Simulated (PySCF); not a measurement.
# One shape, several levels: CH5Si (SMILES C[SiH2])

Aim: a comparison of 6 runs (UB3LYP/STO-3G, UPBE/STO-3G, NEVPT2(3,3)/STO-3G, UCCSDT/STO-3G, UCCSD(T)/STO-3G, FCI/STO-3G) of CH5Si. Input form: a Python script.

The calculation is run with PySCF 2.14.0.

2 further runs of the same task are left out: 2 set aside as unsound or not needed.

### Step 1. The structure to begin with

CH5Si has 7 atoms, charge 0, and is taken as a doublet. SMILES: `C[SiH2]`. The Si2–H7 distance was set to 1.789 Å, away from the relaxed value.

Bond lengths: C1–Si2 1.875 Å, C1–H3 1.094 Å, C1–H4 1.092 Å, C1–H5 1.092 Å, Si2–H6 1.491 Å. Angles: C1–Si2–H6 111.8°, Si2–C1–H3 110.5°, Si2–C1–H4 110.8°, Si2–C1–H5 110.8°, H3–C1–H4 108.1°, H3–C1–H5 108.2°, H4–C1–H5 108.3°. A long bond or contact: Si2–H7 1.789 Å.

### Step 2. A single-point energy at UB3LYP/STO-3G (run 1)

Contents of geometry.xyz:

```xyz
7
CH5Si
C     -0.377475    -0.889838     0.223197
Si    -0.078675     0.948162     0.441997
H     -0.459675    -1.141538    -0.838603
H      0.444325    -1.469938     0.647497
H     -1.301975    -1.194338     0.717497
H     -1.206375     1.759762    -0.097703
H      1.450600     1.468000    -0.326000
```

Contents of input.py:

```python
from pyscf import gto, dft

system = gto.Mole()
system.atom = 'geometry.xyz'
system.spin = 1
system.verbose = 3
system.basis = 'sto-3g'
system.max_memory = 1860
system.build()

myscf = dft.UKS(system)
myscf.xc = 'b3lyp'
myscf.conv_tol = 1e-10
myscf.grids.level = 5
myscf.kernel()
if not myscf.converged:
    myscf = myscf.newton().run(myscf.mo_coeff, myscf.mo_occ)

energy = myscf.e_tot
print('Final energy', energy)
```

Started as:

```bash
OMP_NUM_THREADS=1 python input.py
```

The program printed:

```text
converged SCF energy = -326.684074528385  <S^2> = 0.75026569  2S+1 = 2.0002657
Final energy -326.6840745283847
```

Wall time 5.4 s (1 thread of Arm Neoverse V2, shared host); peak memory 0.21 GiB.

### Step 3. The energy at UPBE/STO-3G (run 2)

Contents of calc.py:

```python
from pyscf import gto, dft

molecule = gto.M(
    atom=[
    ('C', (-0.377475, -0.889838, 0.223197)),
    ('Si', (-0.078675, 0.948162, 0.441997)),
    ('H', (-0.459675, -1.141538, -0.838603)),
    ('H', (0.444325, -1.469938, 0.647497)),
    ('H', (-1.301975, -1.194338, 0.717497)),
    ('H', (-1.206375, 1.759762, -0.097703)),
    ('H', (1.450600, 1.468000, -0.326000)),
],
    verbose=3,
    basis='sto-3g',
    spin=1,
    max_memory=1860,
)

mf = dft.UKS(molecule, xc='pbe')
mf.grids.level = 5
mf.conv_tol = 1e-10
mf.kernel()
if not mf.converged:
    mf = mf.newton().run(mf.mo_coeff, mf.mo_occ)

energy = mf.e_tot
print('E(%s) = %.9f' % ('PBE', energy))
```

Started as:

```bash
OMP_NUM_THREADS=1 python calc.py
```

The program printed:

```text
converged SCF energy = -326.449162690725  <S^2> = 0.7506302  2S+1 = 2.0006301
E(PBE) = -326.449162691
```

Wall time 4.5 s (1 thread of Arm Neoverse V2, shared host); peak memory 0.21 GiB.

Runs 3 to 5 aren't shown in full; the table further down has their settings and results.

### Step 4. The energy at FCI/STO-3G (run 6)

Contents of job.py:

```python
from pyscf import gto, mcscf

mol = gto.Mole()
mol.atom = '''
C     -0.377475    -0.889838     0.223197
Si    -0.078675     0.948162     0.441997
H     -0.459675    -1.141538    -0.838603
H      0.444325    -1.469938     0.647497
H     -1.301975    -1.194338     0.717497
H     -1.206375     1.759762    -0.097703
H      1.450600     1.468000    -0.326000
'''
mol.verbose = 3
mol.basis = 'sto-3g'
mol.max_memory = 1860
mol.spin = 1
mol.build()

mf = mol.ROHF()
mf.conv_tol = 1e-10
mf.kernel()
if not mf.converged:
    mf = mf.newton().run(mf.mo_coeff, mf.mo_occ)

cas = mcscf.CASCI(mf, mf.mo_coeff.shape[-1] - 6, (mol.nelec[0] - 6, mol.nelec[1] - 6))  # full CI above the frozen core
cas.fix_spin_(ss=0.75)
cas.kernel()
energy = cas.e_tot
print('E = %.10f Eh' % energy)
```

Started as:

```bash
OMP_NUM_THREADS=1 python job.py
```

The program printed:

```text
converged SCF energy = -325.82214273871
CASCI E = -325.954175529925  E(CI) = -30.9577522563358  S^2 = 0.7500000
E = -325.9541755299 Eh
```

Wall time 69 s (1 thread of Arm Neoverse V2, shared host); peak memory 0.75 GiB.

### Step 5. The series

```csv
run,level,integration grid,active selection,energy (Eh),dipole moment (D) of the reference,HOMO energy (eV),LUMO energy (eV),wall time
1,UB3LYP/STO-3G,5,–,-326.684075,0.64,-2.78,1.02,5.4 s
2,UPBE/STO-3G,5,–,-326.449163,0.61,-1.71,0.38,4.5 s
3,"NEVPT2(3,3)/STO-3G",–,mp2 natural orbitals,-325.927559,0.80,–,–,0.82 s
4,UCCSDT/STO-3G,–,–,-325.954073,0.81,-6.26,6.35,1.9 s
5,UCCSD(T)/STO-3G,–,–,-325.953688,0.81,-6.26,6.35,0.74 s
6,FCI/STO-3G,–,–,-325.954176,0.80,–,–,69 s
```

### Step 6. Outcome

| quantity | value |
| --- | --- |
| run 6: total energy | -325.95418 Eh |
| run 6: dipole moment (Hartree–Fock density) | 0.80 D |
| run 6: correlation energy (6 core orbitals frozen) | -132.0 mEh |

In words: Against full CI in this basis: UCCSDT +0.1 mEh; UCCSD(T) +0.5 mEh. Totals of different functionals can't be ranked against each other. In runs 1, 2, 3, 4, 5, 6 the basis is minimal, so the values are rough. All runs together took 82 s, the longest 69 s.
